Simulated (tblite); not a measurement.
# C3H2FN (SMILES C=C(F)C#N): GFN1-xTB (GB ε = 8.93, born kernel still)

Aim: the energy difference between two shapes of C3H2FN at GFN1-xTB (GB ε = 8.93, born kernel still), from 2 runs. Input form: an ASE script.

Program for the calculation: tblite 0.8.0.

### Step 1. Starting point

C3H2FN has 7 atoms, charge 0, and is taken as a singlet. As SMILES, `C=C(F)C#N`. The coordinates come from a GFN2-xTB relaxation.

Bond lengths: C1–C2 1.327 Å, C2–F3 1.346 Å, C2–C4 1.421 Å, C4–N5 1.145 Å, C1–H6 1.074 Å, C1–H7 1.076 Å. Angles: C1–C2–F3 121.3°, C1–C2–C4 124.0°, F3–C2–C4 114.6°, C2–C4–N5 179.4°, C2–C1–H6 120.6°, C2–C1–H7 120.9°, H6–C1–H7 118.5°.

### Step 2. Energy and forces at GFN1-xTB (GB ε = 8.93, born kernel still)

Input file script.py:

```python
# GFN1-xTB energy and gradient with ASE
import json
import numpy as np
from ase.io.zmatrix import parse_zmatrix
from tblite.ase import TBLite
from ase.units import Hartree
from ase.units import Debye

mol = parse_zmatrix("""
C
C 1 1.326824
F 2 1.345802 1 121.33514
C 2 1.421269 1 124.01735 3 -179.99513
N 4 1.144533 3 148.89541 2 179.88527
H 1 1.074012 2 120.59484 3 179.99596
H 1 1.075619 6 118.52659 2 179.99928
""")
start = mol.get_positions()

mol.calc = TBLite(
    method="GFN1-xTB",
    charge=0,
    multiplicity=1,
    solvation=("gb", 8.93, "still"),
    verbosity=0,
)
print(f"E: {mol.get_potential_energy() / Hartree:.6f} Eh")
print(f"Dipole: {np.linalg.norm(mol.get_dipole_moment()) / Debye:.4f} D")
print("Charges:", np.round(mol.get_charges(), 4))
print("Forces (eV/angstrom):")
for a, F in zip(mol, mol.get_forces()):
    print(f"{a.symbol:<2} {F[0]:11.6f} {F[1]:11.6f} {F[2]:11.6f}")
json.dump(dict(energy=mol.get_potential_energy(), forces=mol.get_forces().tolist(), dipole=mol.get_dipole_moment().tolist(), charges=mol.get_charges().tolist(),
               symbols=mol.get_chemical_symbols(), start=start.tolist(), final=mol.positions.tolist()), open("results.json", "w"))
```

On the command line:

```sh
$ python script.py
```

Standard output:

```text
E: -15.679439 Eh
Dipole: 3.4741 D
Charges: [-0.0767  0.2561 -0.2506  0.2145 -0.286   0.0689  0.0739]
Forces (eV/angstrom):
C     0.286493    0.198687    0.000132
C    -0.145679    0.170680    0.001484
F    -0.174430   -0.285123    0.000191
C    -0.157302    0.640683   -0.002564
N     0.422166   -0.709719    0.000891
H    -0.103577   -0.108128    0.000163
H    -0.127671    0.092919   -0.000296
```

It took 0.6 s on 1 thread of Arm Neoverse V1, shared host.

### Step 3. The distorted shape, same level

Input file job.py:

```python
import json
import numpy as np
from ase.io.zmatrix import parse_zmatrix
from tblite.ase import TBLite
from ase.units import kJ, mol as mol_
from ase.units import Debye

atoms = parse_zmatrix("""
C
C 1 1.348076
F 2 1.361941 1 121.00741
C 2 1.379295 1 124.0005 3 -179.73131
N 4 1.178555 3 148.56255 2 -178.85053
H 1 1.06917 2 120.09784 3 177.02808
H 1 1.055682 6 119.93754 2 176.36187
""")
start = atoms.get_positions()

atoms.calc = TBLite(
    method="GFN1-xTB",
    multiplicity=1,
    solvation=("gb", 8.93, "still"),
    verbosity=0,
)
print(f"Potential energy: {atoms.get_potential_energy() / (kJ / mol_):.6f} kJ/mol")
print(f"Dipole: {np.linalg.norm(atoms.get_dipole_moment()) / Debye:.4f} D")
for a, q in zip(atoms, atoms.get_charges()):
    print(f"{a.symbol}{a.index + 1} {q:+.4f}")
print("Forces (eV/angstrom):")
for a, F in zip(atoms, atoms.get_forces()):
    print(f"{a.symbol:<2} {F[0]:11.6f} {F[1]:11.6f} {F[2]:11.6f}")
json.dump(dict(energy=atoms.get_potential_energy(), forces=atoms.get_forces().tolist(), dipole=atoms.get_dipole_moment().tolist(), charges=atoms.get_charges().tolist(),
               symbols=atoms.get_chemical_symbols(), start=start.tolist(), final=atoms.positions.tolist()), open("results.json", "w"))
```

On the command line:

```sh
$ python job.py
```

Standard output:

```text
Potential energy: -41155.647272 kJ/mol
Dipole: 3.6242 D
C1 -0.0692
C2 +0.2544
F3 -0.2548
C4 +0.2101
N5 -0.2879
H6 +0.0713
H7 +0.0761
Forces (eV/angstrom):
C     1.782133   -0.132994   -0.117525
C    -1.594422    1.545146   -0.039983
F    -0.494410   -0.651736    0.046092
C     2.662615   -3.616928    0.051663
N    -1.609113    2.399304   -0.036775
H    -0.192047   -0.232496    0.071982
H    -0.554756    0.689705    0.024546
```

It took 0.58 s on 1 thread of Arm Neoverse V1, shared host.

### Step 4. Outcome

Level: GFN1-xTB (GB ε = 8.93, born kernel still).

```
                                 quantity         value
                first shape: total energy  -15.67944 Eh
               first shape: dipole moment        3.47 D
    first shape: largest force on an atom    0.826 eV/Å
            distorted shape: total energy  -15.67536 Eh
           distorted shape: dipole moment        3.62 D
distorted shape: largest force on an atom    4.492 eV/Å
   energy change with the atoms displaced      0.111 eV
```

In words: With the atoms displaced the energy rises by 0.11 eV (2.6 kcal/mol). The first shape isn't relaxed at this level, so the change isn't measured from a minimum. The largest force (first shape) is 0.83 eV/Å: the shape isn't a stationary point for this species at this level. Mulliken charges (distorted shape) run from -0.29 on N5 to +0.25 on C2.
